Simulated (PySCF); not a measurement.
Isomers of C3H3NO, mass 69.021 u with the commonest isotopes. Level of theory: PBE0-D3(BJ)/def2-SVP geometry optimisation, gas phase in PySCF. One conformer each, none proved a minimum here; rigid rotors.

Question: Order these by rotational constant A, smallest first.
A. `N#C[C@@H]1OC1`
B. acetyl cyanide, `C(#N)C(C)=O`
C. propiolamide (`C#CC(N)=O`)
D. `c1ccon1`
E. `[CH2:1]=[CH:2][N:3]=[C:4]=[O:5]` with C1–C2–N3–C4 0°

Answer: D (9924 MHz), B (10254 MHz), C (11459 MHz), A (18965 MHz), E (25240 MHz).

Question: Order these by rotational constant B, largest first.
A. acetyl cyanide, `CC(=O)C#N`
B. `o1ccnc1`
C. `N#C[C@H]1CO1`
D. `[CH2:1]=[CH:2][N:3]=[C:4]=[O:5]` with C1–C2–N3–C4 0°

Answer: B (9763 MHz), A (4154 MHz), C (3516 MHz), D (2817 MHz).

Question: Order these by radius of gyration √(Σ m r²/M), smallest first.
A. `c1ncco1`
B. `[CH2:1]=[CH:2][N:3]=[C:4]=[O:5]` with C1–C2–N3–C4 0°
C. `O1C[C@@H]1C#N`
D. `CC(=O)C#N` (acetyl cyanide)

Answer: A (1.212 Å), C (1.523 Å), D (1.567 Å), B (1.700 Å).

| SMILES | point group | Ia (u·Å²) | Ib (u·Å²) | Ic (u·Å²) | κ | μa (D) | μb (D) | μc (D) |
| --- | --- | --- | --- | --- | --- | --- | --- | --- |
| CC(=O)C#N | Cs | 49.29 | 121.67 | 167.80 | -0.68 | 2.34 | 2.43 | 0.01 |
| C#CC(N)=O | Cs | 44.10 | 122.74 | 166.84 | -0.74 | 0.93 | 3.77 | 0.00 |
| N#C[C@H]1CO1 | C1 | 26.65 | 143.72 | 150.01 | -0.98 | 2.94 | 1.61 | 1.51 |
| c1cocn1 | Cs | 49.63 | 51.76 | 101.39 | 0.84 | 1.44 | 0.61 | 0.00 |
| C=CN=C=O | Cs | 20.02 | 179.41 | 199.43 | -0.98 | 2.15 | 0.09 | 0.00 |
| c1cnoc1 | Cs | 50.92 | 51.90 | 102.83 | 0.93 | 2.40 | 1.62 | 0.00 |
| O=CC1=NC1 | Cs | 27.13 | 142.64 | 166.30 | -0.94 | 0.52 | 0.05 | 0.03 |

Run times: 7 timed runs behind this (PBE0-D3(BJ)/def2-SVP geometry optimisation; inputs of 8 atoms) took 7.1 to 29 s of wall time each (median 11 s), on one thread of various Arm Neoverse and Intel Xeon processors (where recorded). Some hosts were shared with other jobs, which can slow a run.
